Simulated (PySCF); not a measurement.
**One shape, several levels: doublet C2H2S+**

Wanted: a comparison of 5 runs (UHF/STO-3G, U-wB97M-V/def2-TZVP, U-wB97X/def2-TZVP, UB2PLYP/def2-TZVP, UM06-2X/def2-TZVP) of doublet C2H2S+. 

Program for the calculation: PySCF 2.14.0.

1 further run of the same task is left out (set aside as unsound or not needed).

## 1. The structure to begin with

The species is C2H2S+ (5 atoms), meant as a doublet with charge +1. As SMILES of the parent species, `C=C=S`. The shape is that of a PBE0-D4/def2-TZVP optimisation. That shape belongs to the parent species and isn't relaxed for this state.

Bond lengths: C1–C2 1.303 Å, C2–S3 1.551 Å, C1–H4 1.084 Å, C1–H5 1.084 Å. Angles: C1–C2–S3 180.0°, C2–C1–H4 120.5°, C2–C1–H5 120.5°, H4–C1–H5 118.9°.

## 2. The energy at UHF/STO-3G (run 1)

job.py reads:

```python
from pyscf import gto, scf

mol = gto.Mole()
mol.atom = '''
C    0.548210  -0.249340   0.104130
C   -0.620590   0.282310  -0.117960
S   -2.011740   0.915010  -0.382210
H    1.399960   0.016540  -0.510810
H    0.684170  -0.964520   0.906870
'''
mol.verbose = 3
mol.spin = 1
mol.max_memory = 1860
mol.charge = 1
mol.basis = 'sto-3g'
mol.build()

myscf = scf.UHF(mol)
myscf.conv_tol = 1e-10
myscf.kernel()
if not myscf.converged:
    myscf = myscf.newton().run(myscf.mo_coeff, myscf.mo_occ)

energy = myscf.e_tot
print(f'total energy: {energy:.8f} hartree')
```

On the command line:

```bash
$ OMP_NUM_THREADS=1 python job.py
```

The program printed:

```text
converged SCF energy = -468.871370956904  <S^2> = 1.2323684  2S+1 = 2.435051
total energy: -468.87137096 hartree
```

It took 0.7 s on 1 thread of Arm Neoverse V1, shared host; peak memory 0.092 GiB.

## 3. The energy at U-wB97M-V/def2-TZVP (run 2)

job.py reads:

```python
from pyscf import gto, dft

molecule = gto.Mole()
molecule.atom = '''
C    0.548210  -0.249340   0.104130
C   -0.620590   0.282310  -0.117960
S   -2.011740   0.915010  -0.382210
H    1.399960   0.016540  -0.510810
H    0.684170  -0.964520   0.906870
'''
molecule.charge = 1
molecule.basis = 'def2-tzvp'
molecule.spin = 1
molecule.max_memory = 1860
molecule.verbose = 3
molecule.build()

mf = dft.UKS(molecule)
mf.xc = 'wb97m-v'
mf.conv_tol = 1e-10
mf.nlcgrids.level = 1
mf.grids.level = 5
mf.kernel()
if not mf.converged:
    mf = mf.newton().run(mf.mo_coeff, mf.mo_occ)

energy = mf.e_tot
print('Final energy', energy)
```

On the command line:

```bash
$ OMP_NUM_THREADS=1 python job.py
```

The program printed:

```text
WARN: HOMO -0.241504509622136 >= LUMO -0.241504509622139

converged SCF energy = -475.212840449659  <S^2> = 0.77864436  2S+1 = 2.0284421
Final energy -475.2128404496595
```

Wall time 3.3 min (1 thread of Arm Neoverse V1, shared host); peak memory 0.64 GiB.

Run 3 isn't shown in full; the table further down has it.

## 4. A single-point energy at UB2PLYP/def2-TZVP (run 4)

calc.py reads:

```python
from pyscf import gto, dft, mp

mol = gto.M(
    atom='''
C      1.035967    -0.471184     0.196777
C     -1.172745     0.533489    -0.222912
S     -3.801638     1.729118    -0.722272
H      2.645541     0.031256    -0.965291
H      1.292894    -1.822679     1.713736
''',
    verbose=3,
    spin=1,
    basis='def2-tzvp',
    max_memory=1860,
    charge=1,
    unit='bohr',
)

ks = dft.UKS(mol, xc='0.53*HF + 0.47*B88, 0.73*LYP')
ks.conv_tol = 1e-10
ks.grids.level = 5
ks.kernel()
if not ks.converged:
    ks = ks.newton().run(ks.mo_coeff, ks.mo_occ)

pt = mp.MP2(ks, frozen=7).run()
e_final = ks.e_tot + 0.27 * pt.e_corr
print('PT2 part  %.8f' % (0.27 * pt.e_corr))
print('E(%s) = %.9f' % ('B2PLYP', e_final))
```

On the command line:

```bash
$ OMP_NUM_THREADS=1 python calc.py
```

The program printed:

```text
converged SCF energy = -474.928988896471  <S^2> = 0.81789641  2S+1 = 2.0667815
E(UMP2) = -475.464252712351  E_corr = -0.535263815880027
E(SCS-UMP2) = -475.455060939284  E_corr = -0.526072042813232
PT2 part  -0.14452123
E(B2PLYP) = -475.073510127
```

Wall time 59 s (1 thread of Arm Neoverse V1, shared host); peak memory 0.58 GiB.

## 5. The energy at UM06-2X/def2-TZVP (run 5)

input.xyz reads:

```xyz
5

C      0.548210    -0.249340     0.104130
C     -0.620590     0.282310    -0.117960
S     -2.011740     0.915010    -0.382210
H      1.399960     0.016540    -0.510810
H      0.684170    -0.964520     0.906870
```

job.py reads:

```python
from pyscf import gto, dft

mol = gto.M(
    atom='input.xyz',
    basis='def2-tzvp',
    charge=1,
    max_memory=1860,
    verbose=3,
    spin=1,
)

mf = dft.UKS(mol)
mf.xc = 'm06-2x'
mf.grids.level = 5
mf.conv_tol = 1e-10
mf.kernel()
if not mf.converged:
    mf = mf.newton().run(mf.mo_coeff, mf.mo_occ)

etot = mf.e_tot
print('Final energy', etot)
```

On the command line:

```bash
$ OMP_NUM_THREADS=1 python job.py
```

The program printed:

```text
converged SCF energy = -475.210220185613  <S^2> = 0.78022396  2S+1 = 2.029999
Final energy -475.21022018561274
```

It took 1.8 min on 1 thread of Arm Neoverse V1, shared host; peak memory 0.63 GiB.

## 6. All runs side by side

```tsv
run	level	integration grid	nlc grid	energy (Eh)	HOMO energy (eV)	LUMO energy (eV)	⟨S²⟩	wall time
1	UHF/STO-3G	–	–	-468.871371	-17.17	-4.19	1.232	0.7 s
2	U-wB97M-V/def2-TZVP	5	1	-475.212840	-16.55	-9.12	0.779	3.3 min
3	U-wB97X/def2-TZVP	5	–	-475.236428	-16.92	-8.94	0.795	65 s
4	UB2PLYP/def2-TZVP	5	–	-475.073510	-15.74	-9.50	0.818	59 s
5	UM06-2X/def2-TZVP	5	–	-475.210220	-15.61	-10.27	0.780	1.8 min
```

## 7. What came out

| quantity | value |
| --- | --- |
| run 5: total energy | -475.21022 Eh |
| run 5: HOMO energy (highest over α and β) | -15.61 eV |
| run 5: LUMO energy (lowest over α and β) | -10.27 eV |
| run 5: ⟨S²⟩ | 0.780 |

**Reading.** Totals of different functionals can't be ranked against each other. In run 1 the basis is minimal, so the values are rough. Spin contamination of the reference: run 1 ⟨S²⟩ = 1.23. All runs together took 7.2 min, the longest 3.3 min.
